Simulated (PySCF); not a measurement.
Isomers of C4H10S. The calculation used PBE0-D3(BJ)/def2-SVP geometry optimisation, gas phase in PySCF 2.14.0. One conformer each; no zero-point energy, no entropy. No frequencies were run at this level. Point groups hold within 0.08 Å.

**Question.** Rank from lowest to highest electronic energy at this level (kcal/mol).
A. `[CH3:1][CH2:2][CH2:3][S:4][CH3:5]` with C1–C2–C3–S4 -177°, C2–C3–S4–C5 -71°
B. `[CH3:1][CH2:2][S:3][CH2:4][CH3:5]` with C1–C2–S3–C4 65°, C2–S3–C4–C5 65°
C. `[CH3:1][CH2:2][CH2:3][CH2:4][SH:5]` with C1–C2–C3–C4 180°, C2–C3–C4–S5 -177°, C3–C4–S5–H -64°
D. `CC(C)(C)S`

**Answer.** D (0.0), C (3.3), B (4.8), A (5.7).

As drawn, the lowest has an S–H bond, which the highest lacks. Neighbours under 2.5 kcal/mol apart (CCCCS and CCSCC; CCSCC and CCCSC) can change places with a better method, another conformer or zero-point energy.

```csv
SMILES,E (Eh),E rel (kcal/mol),dipole (D),point group,"A, B, C (MHz)"
CC(C)(C)S,-556.08142,0.0,1.61,Cs,"4490, 3001, 2976"
CCCCS,-556.07611,3.3,1.71,–,"16290, 1312, 1260"
CCSCC,-556.07376,4.8,1.63,C2,"5360, 2629, 2140"
CCCSC,-556.07230,5.7,1.62,C1,"8846, 1846, 1667"
```

**Question.** How do the relative energies change in single points at PBE0/pcSseg-1 (no added dispersion term) on the same geometries?

**Answer.** 
```
   SMILES  PBE0-D3(BJ)/def2-SVP (kcal/mol)  PBE0/pcSseg-1 (kcal/mol)  shift
CC(C)(C)S                              0.0                       0.0    0.0
    CCCCS                              3.3                       2.7   -0.6
    CCSCC                              4.8                       4.1   -0.7
    CCCSC                              5.7                       4.6   -1.1
```

Each column counts from its own lowest isomer. The order is unchanged; the largest shift is 1.1 kcal/mol.

Wall-clock times with 15 atoms in the input: PBE0/pcSseg-1 NMR shielding (4 runs), 10 to 25 s each; PBE0-D3(BJ)/def2-SVP geometry optimisation (4 runs), 23 to 58 s each. They ran on one thread of Arm Neoverse V1 (where recorded). This isn't a like-for-like benchmark. Some hosts were shared with other jobs, which can slow a run.
